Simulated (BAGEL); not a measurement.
# singlet C2H6B+: a chain of runs

Aim: a single-point energy (singlet C2H6B+, HF/def2-SVP), then the energy (doublet C2H6B, NEVPT2(3,3)/def2-SVP), then the energy (doublet C2H6B, CASPT2(3,3)/def2-SVP) of C2H6B. 

The calculation is run with BAGEL 1.2.2.

6 further runs of the same task are left out: 6 set aside as unsound or not needed.

**1. Starting point**

C2H6B+: 9 atoms, total charge +1, spin state singlet. As SMILES of the parent species, `[BH]CC`. The B1–H4 distance was set to 1.915 Å, away from the relaxed value. That shape belongs to the parent species and isn't relaxed for this state. At this shape a bond of the SMILES string is far longer than usual.

Bond lengths: B1–C2 1.537 Å, C2–C3 1.524 Å, C2–H5 1.103 Å, C2–H6 1.103 Å, C3–H7 1.093 Å, C3–H8 1.092 Å, C3–H9 1.092 Å. Some angles: B1–C2–C3 119.1°, B1–C2–H5 105.7°, B1–C2–H6 105.7°, C3–C2–H5 110.9°, C3–C2–H6 110.9°, C2–C3–H7 111.8°, C2–C3–H8 110.9°, C2–C3–H9 110.9°, H5–C2–H6 103.0°, H7–C3–H8 107.9°. A long bond or contact: B1–H4 1.915 Å.

**2. The energy at HF/def2-SVP (density fitting with svp-jkfit) (run 1)**

The input, input.json:

```json
{ "bagel": [

{
  "title": "molecule",
  "basis": "svp",
  "df_basis": "svp-jkfit",
  "geometry": [
    { "atom": "B", "xyz": [    -2.10729407,     0.08197254,    -0.33183024 ] },
    { "atom": "C", "xyz": [     0.71368909,    -0.24003679,     0.27855130 ] },
    { "atom": "C", "xyz": [     1.52098009,    -2.27791744,     2.14786838 ] },
    { "atom": "H", "xyz": [    -3.61995936,     2.47024999,    -2.58949171 ] },
    { "atom": "H", "xyz": [     1.66459927,    -0.49685057,    -1.55939633 ] },
    { "atom": "H", "xyz": [     1.37717193,     1.63891789,     0.89290126 ] },
    { "atom": "H", "xyz": [     3.56868732,    -2.30569642,     2.41280799 ] },
    { "atom": "H", "xyz": [     0.94007828,    -4.14780144,     1.49685773 ] },
    { "atom": "H", "xyz": [     0.64698175,    -1.97461640,     3.99224108 ] }
  ]
},

{
  "title": "hf",
  "charge": 1
},

{
  "title": "print",
  "file": "orbitals.molden",
  "orbitals": "true"
}

]}
```

The run is started by

```
$ BAGEL_NUM_THREADS=1 BAGEL input.json > input.out
```

Log:

```text
* using 1 threads per process

  ===============================================================
  ===============================================================

  *** Geometry ***

  { "atom" : "B", "xyz" : [     -2.107294,      0.081973,     -0.331830 ] },
  { "atom" : "C", "xyz" : [      0.713689,     -0.240037,      0.278551 ] },
  { "atom" : "C", "xyz" : [      1.520980,     -2.277917,      2.147868 ] },
  { "atom" : "H", "xyz" : [     -3.619959,      2.470250,     -2.589492 ] },
  { "atom" : "H", "xyz" : [      1.664599,     -0.496851,     -1.559396 ] },
  { "atom" : "H", "xyz" : [      1.377172,      1.638918,      0.892901 ] },
  { "atom" : "H", "xyz" : [      3.568687,     -2.305696,      2.412808 ] },
  { "atom" : "H", "xyz" : [      0.940078,     -4.147801,      1.496858 ] },
  { "atom" : "H", "xyz" : [      0.646982,     -1.974616,      3.992241 ] },

  Number of auxiliary basis functions:      333

  Since a DF basis is specified, we compute 2- and 3-index integrals:
    o Being stored without compression. Storage requirement is 0.014 GB

  Number of basis functions:       72
  Number of electrons      :       23

    * METHOD: MOLECULE                             0.09

  *** RHF ***

  === Nuclear Repulsion ===
    61.8104491747

      * DIIS with orbital gradients will be used.

  === RHF iteration (svp) ===
      0       -103.26966611          0.01519714           0.02
      1       -103.36517803          0.00701917           0.02
      2       -103.38064366          0.00173457           0.02
      3       -103.38242691          0.00027783           0.02
      4       -103.38249267          0.00009554           0.02
      5       -103.38250070          0.00003320           0.02
      6       -103.38250194          0.00001320           0.02
      7       -103.38250222          0.00000552           0.02
      8       -103.38250227          0.00000161           0.02
      9       -103.38250227          0.00000053           0.02
     10       -103.38250227          0.00000018           0.02
     11       -103.38250227          0.00000007           0.02
     12       -103.38250227          0.00000002           0.02
     13       -103.38250227          0.00000001           0.02
    * SCF iteration converged.

    * Permanent dipole moment:
           (    1.599373,    -0.922294,     0.990317) a.u.

    * METHOD: HF                                   0.31

    * METHOD: PRINT                                0.01

  ===============================================================
```

Wall time 0.54 s (1 thread of Arm Neoverse V2, shared host); peak memory 0.14 GiB.

**3. Doublet neutral C2H6B: a single-point energy at NEVPT2(3,3)/def2-SVP (density fitting with svp-jkfit) (run 2)**

The input, input.json:

```json
{ "bagel" : [

{
  "title" : "molecule",
  "basis" : "svp",
  "df_basis" : "svp-jkfit",
  "geometry" : [
    { "atom" : "B", "xyz" : [ -2.10729407,  0.08197254, -0.33183024 ] },
    { "atom" : "C", "xyz" : [  0.71368909, -0.24003679,  0.27855130 ] },
    { "atom" : "C", "xyz" : [  1.52098009, -2.27791744,  2.14786838 ] },
    { "atom" : "H", "xyz" : [ -3.61995936,  2.47024999, -2.58949171 ] },
    { "atom" : "H", "xyz" : [  1.66459927, -0.49685057, -1.55939633 ] },
    { "atom" : "H", "xyz" : [  1.37717193,  1.63891789,  0.89290126 ] },
    { "atom" : "H", "xyz" : [  3.56868732, -2.30569642,  2.41280799 ] },
    { "atom" : "H", "xyz" : [  0.94007828, -4.14780144,  1.49685773 ] },
    { "atom" : "H", "xyz" : [  0.64698175, -1.97461640,  3.99224108 ] }
  ]
},
{ "title" : "hf", "charge" : 1 },
{ "title" : "casscf", "nstate" : 1, "nact" : 3, "nclosed" : 10, "nspin" : 1, "active" : [11, 12, 14], "maxiter" : 200, "natocc" : true },
{
  "title" : "nevpt2",
  "nstate" : 1,
  "nact" : 3,
  "nclosed" : 10,
  "nspin" : 1,
  "active" : [11, 12, 14],
  "maxiter" : 200,
  "natocc" : true,
  "ncore" : 3
},
{ "title" : "print", "file" : "orbitals.molden", "orbitals" : true }

]}
```

The run is started by

```
$ BAGEL_NUM_THREADS=1 BAGEL input.json > input.out
```

Log:

```text
* using 1 threads per process

  ===============================================================
  ===============================================================

  *** Geometry ***

  { "atom" : "B", "xyz" : [     -2.107294,      0.081973,     -0.331830 ] },
  { "atom" : "C", "xyz" : [      0.713689,     -0.240037,      0.278551 ] },
  { "atom" : "C", "xyz" : [      1.520980,     -2.277917,      2.147868 ] },
  { "atom" : "H", "xyz" : [     -3.619959,      2.470250,     -2.589492 ] },
  { "atom" : "H", "xyz" : [      1.664599,     -0.496851,     -1.559396 ] },
  { "atom" : "H", "xyz" : [      1.377172,      1.638918,      0.892901 ] },
  { "atom" : "H", "xyz" : [      3.568687,     -2.305696,      2.412808 ] },
  { "atom" : "H", "xyz" : [      0.940078,     -4.147801,      1.496858 ] },
  { "atom" : "H", "xyz" : [      0.646982,     -1.974616,      3.992241 ] },

  Number of auxiliary basis functions:      333

  Since a DF basis is specified, we compute 2- and 3-index integrals:
    o Being stored without compression. Storage requirement is 0.014 GB

  Number of basis functions:       72
  Number of electrons      :       23

    * METHOD: MOLECULE                             0.09

  *** RHF ***

  === Nuclear Repulsion ===
    61.8104491747

      * DIIS with orbital gradients will be used.

  === RHF iteration (svp) ===
      0       -103.26966611          0.01519714           0.02
      1       -103.36517803          0.00701917           0.02
      2       -103.38064366          0.00173457           0.02
      3       -103.38242691          0.00027783           0.02
      4       -103.38249267          0.00009554           0.02
      5       -103.38250070          0.00003320           0.02
      6       -103.38250194          0.00001320           0.02
      7       -103.38250222          0.00000552           0.02
      8       -103.38250227          0.00000161           0.02
      9       -103.38250227          0.00000053           0.02
     10       -103.38250227          0.00000018           0.02
     11       -103.38250227          0.00000007           0.02
     12       -103.38250227          0.00000002           0.02
     13       -103.38250227          0.00000001           0.02
    * SCF iteration converged.

    * Permanent dipole moment:
           (    1.599373,    -0.922294,     0.990317) a.u.

    * METHOD: HF                                   0.30

  ---------------------------
      CASSCF calculation
  ---------------------------

    ==== Active orbitals : =====
         Orbital 11
         Orbital 12
         Orbital 14
    ============================

    * nstate   :      1
    * nclosed  :     10
    * nact     :      3
    * nvirt    :     59
  === CASSCF iteration (svp) ===

    * Using the second-order algorithm

      0  0      -103.64980868     1.52e-02      0.01

      1  0      -103.69862996     2.33e-03      0.11

      2  0      -103.70434976     4.19e-04      0.11

      3  0      -103.70447785     1.45e-04      0.11

      4  0      -103.70448420     4.03e-05      0.11

      5  0      -103.70448466     1.12e-05      0.12

      6  0      -103.70448470     3.18e-06      0.11

      7  0      -103.70448470     9.07e-07      0.11

      8  0      -103.70448470     2.61e-07      0.12

      9  0      -103.70448470     7.57e-08      0.10

     10  0      -103.70448470     2.20e-08      0.10

     11  0      -103.70448470     6.41e-09      0.09

    * Second-order optimization converged. *

     guess   0:   closed 1..                  open .1.

  === FCI iteration ===

      0  0      -103.67021648     4.95e-02      0.00
      1  0      -103.70401308     4.68e-03      0.00
      2  0      -103.70443148     1.16e-03      0.00
      3  0      -103.70448027     4.57e-04      0.00
      4  0      -103.70448451     1.04e-04      0.00
      5  0      -103.70448470     1.54e-05      0.00
      6  0      -103.70448470     3.52e-06      0.00
      7  0 *    -103.70448470     1.06e-15      0.00

     * ci vector, state   0, <S^2> = 0.7500
       2a.    -0.9739228785
       .a2    -0.1836690581
       .2a     0.0887757464
       a.2     0.0780695232

    * METHOD: CASSCF                               1.25

    * freezing 3 orbitals

  === DF-NEVPT2 calculation ===

    * 3-index integral transformation done
    * assembly done

      NEVPT2 correlation energy:   -0.3319801746      0.09

          (+0)     -0.2900061063
          (+0)'    -0.0054945494
          (+1)     -0.0071089805
          (+1)'    -0.0002977761
          (+2)     -0.0002273503
          (-1)     -0.0165030113
          (-1)'    -0.0034051369
          (-2)     -0.0089372637

      NEVPT2 total energy:       -104.0364648774

    * METHOD: NEVPT2                               0.13

    * METHOD: PRINT                                0.01

  ===============================================================
```

Run time: 1.9 s. Hardware: 1 thread of Arm Neoverse V2, shared host; peak memory 0.14 GiB.

**4. Doublet neutral C2H6B: the energy at CASPT2(3,3)/def2-SVP (density fitting with svp-jkfit) (run 3)**

The input, caspt2.json:

```json
{ "bagel": [

{
  "title": "molecule",
  "basis": "svp",
  "df_basis": "svp-jkfit",
  "geometry": [
    { "atom": "B", "xyz": [    -2.10729407,     0.08197254,    -0.33183024 ] },
    { "atom": "C", "xyz": [     0.71368909,    -0.24003679,     0.27855130 ] },
    { "atom": "C", "xyz": [     1.52098009,    -2.27791744,     2.14786838 ] },
    { "atom": "H", "xyz": [    -3.61995936,     2.47024999,    -2.58949171 ] },
    { "atom": "H", "xyz": [     1.66459927,    -0.49685057,    -1.55939633 ] },
    { "atom": "H", "xyz": [     1.37717193,     1.63891789,     0.89290126 ] },
    { "atom": "H", "xyz": [     3.56868732,    -2.30569642,     2.41280799 ] },
    { "atom": "H", "xyz": [     0.94007828,    -4.14780144,     1.49685773 ] },
    { "atom": "H", "xyz": [     0.64698175,    -1.97461640,     3.99224108 ] }
  ]
},

{ "title": "hf", "charge": 1 },

{ "title": "casscf", "nstate": 1, "nact": 3, "nclosed": 10, "nspin": 1, "active": [11, 12, 14], "maxiter": 200, "natocc": true },

{ "title": "print", "file": "orbitals.molden", "orbitals": true },

{ "title": "smith", "method": "caspt2", "ms": true, "xms": true, "sssr": true, "shift": 0.2, "shift_imag": true, "ncore": 3 }

]}
```

The run is started by

```
$ BAGEL_NUM_THREADS=1 BAGEL caspt2.json > caspt2.out
```

Log:

```text
* using 1 threads per process

  ===============================================================
  ===============================================================

  *** Geometry ***

  { "atom" : "B", "xyz" : [     -2.107294,      0.081973,     -0.331830 ] },
  { "atom" : "C", "xyz" : [      0.713689,     -0.240037,      0.278551 ] },
  { "atom" : "C", "xyz" : [      1.520980,     -2.277917,      2.147868 ] },
  { "atom" : "H", "xyz" : [     -3.619959,      2.470250,     -2.589492 ] },
  { "atom" : "H", "xyz" : [      1.664599,     -0.496851,     -1.559396 ] },
  { "atom" : "H", "xyz" : [      1.377172,      1.638918,      0.892901 ] },
  { "atom" : "H", "xyz" : [      3.568687,     -2.305696,      2.412808 ] },
  { "atom" : "H", "xyz" : [      0.940078,     -4.147801,      1.496858 ] },
  { "atom" : "H", "xyz" : [      0.646982,     -1.974616,      3.992241 ] },

  Number of auxiliary basis functions:      333

  Since a DF basis is specified, we compute 2- and 3-index integrals:
    o Being stored without compression. Storage requirement is 0.014 GB

  Number of basis functions:       72
  Number of electrons      :       23

    * METHOD: MOLECULE                             0.09

  *** RHF ***

  === Nuclear Repulsion ===
    61.8104491747

      * DIIS with orbital gradients will be used.

  === RHF iteration (svp) ===
      0       -103.26966611          0.01519714           0.02
      1       -103.36517803          0.00701917           0.02
      2       -103.38064366          0.00173457           0.02
      3       -103.38242691          0.00027783           0.02
      4       -103.38249267          0.00009554           0.02
      5       -103.38250070          0.00003320           0.02
      6       -103.38250194          0.00001320           0.02
      7       -103.38250222          0.00000552           0.02
      8       -103.38250227          0.00000161           0.02
      9       -103.38250227          0.00000053           0.02
     10       -103.38250227          0.00000018           0.02
     11       -103.38250227          0.00000007           0.02
     12       -103.38250227          0.00000002           0.02
     13       -103.38250227          0.00000001           0.02
    * SCF iteration converged.

    * Permanent dipole moment:
           (    1.599373,    -0.922294,     0.990317) a.u.

    * METHOD: HF                                   0.32

  ---------------------------
      CASSCF calculation
  ---------------------------

    ==== Active orbitals : =====
         Orbital 11
         Orbital 12
         Orbital 14
    ============================

    * nstate   :      1
    * nclosed  :     10
    * nact     :      3
    * nvirt    :     59
  === CASSCF iteration (svp) ===

    * Using the second-order algorithm

      0  0      -103.64980868     1.52e-02      0.01

      1  0      -103.69862996     2.33e-03      0.12

      2  0      -103.70434976     4.19e-04      0.11

      3  0      -103.70447785     1.45e-04      0.11

      4  0      -103.70448420     4.03e-05      0.12

      5  0      -103.70448466     1.12e-05      0.12

      6  0      -103.70448470     3.18e-06      0.12

      7  0      -103.70448470     9.07e-07      0.12

      8  0      -103.70448470     2.61e-07      0.12

      9  0      -103.70448470     7.57e-08      0.10

     10  0      -103.70448470     2.20e-08      0.09

     11  0      -103.70448470     6.41e-09      0.10

    * Second-order optimization converged. *

     guess   0:   closed 1..                  open .1.

  === FCI iteration ===

      0  0      -103.67021648     4.95e-02      0.00
      1  0      -103.70401308     4.68e-03      0.00
      2  0      -103.70443148     1.16e-03      0.00
      3  0      -103.70448027     4.57e-04      0.00
      4  0      -103.70448451     1.04e-04      0.00
      5  0      -103.70448470     1.54e-05      0.00
      6  0      -103.70448470     3.52e-06      0.00
      7  0 *    -103.70448470     1.06e-15      0.00

     * ci vector, state   0, <S^2> = 0.7500
       2a.    -0.9739228785
       .a2    -0.1836690581
       .2a     0.0887757464
       a.2     0.0780695232

    * METHOD: CASSCF                               1.28

    * METHOD: PRINT                                0.01

  === SMITH program ===

    * freezing 3 orbitals

    * Approximate memory requirement for SMITH calulation per MPI process:
      o Storage requirement for T-amplitude, lambda, and residual is 0.01 GB
      o Storage requirement for MO integrals is 0.00 GB
    * Calculating and saving rdm4f

    * Zeroth order energy : state  0       -0.8485138270

    * CASPT2 iteration is performed using orthogonal basis

      -------------------------------------------  CASPT2 iteration  ---------------------------------------------------
       #      aibj      arbs      arbi      airj      risj      airs      arst      rist         Etot      error   time
      ------------------------------------------------------------------------------------------------------------------

       0  -0.28917  -0.01141  -0.01787  -0.00801  -0.00035  -0.00529  -0.00365  -0.00028   -0.3360349  0.0009483   0.04
       1  -0.28925  -0.01145  -0.01790  -0.00806  -0.00036  -0.00536  -0.00371  -0.00029   -0.3363854  0.0001348   0.04
       2  -0.28925  -0.01145  -0.01790  -0.00806  -0.00036  -0.00537  -0.00372  -0.00029   -0.3363933  0.0000208   0.04
       3  -0.28925  -0.01145  -0.01790  -0.00806  -0.00036  -0.00537  -0.00372  -0.00029   -0.3363935  0.0000036   0.04
       4  -0.28925  -0.01145  -0.01790  -0.00806  -0.00036  -0.00537  -0.00372  -0.00029   -0.3363935  0.0000006   0.04

      ------------------------------------------------------------------------------------------------------------------

    * CASPT2 energy : state  0     -104.0429354515
        w/o shift correction       -104.0408781793
        reference weight              0.8925748577

    * METHOD: SMITH                                0.29

  ===============================================================
```

Run time: 2.1 s. Hardware: 1 thread of Arm Neoverse V2, shared host; peak memory 0.14 GiB.

**5. Summary of results**

| quantity | value |
| --- | --- |
| run 1, HF/def2-SVP: total energy | -103.38250 Eh |
| run 1, HF/def2-SVP: HOMO energy | -18.14 eV |
| run 1, HF/def2-SVP: LUMO energy | -6.80 eV |
| run 1, HF/def2-SVP: HOMO–LUMO gap | 11.34 eV |
| doublet neutral C2H6B, run 2: total energy | -104.03646 Eh |
| doublet neutral C2H6B, run 3: total energy | -104.04294 Eh |
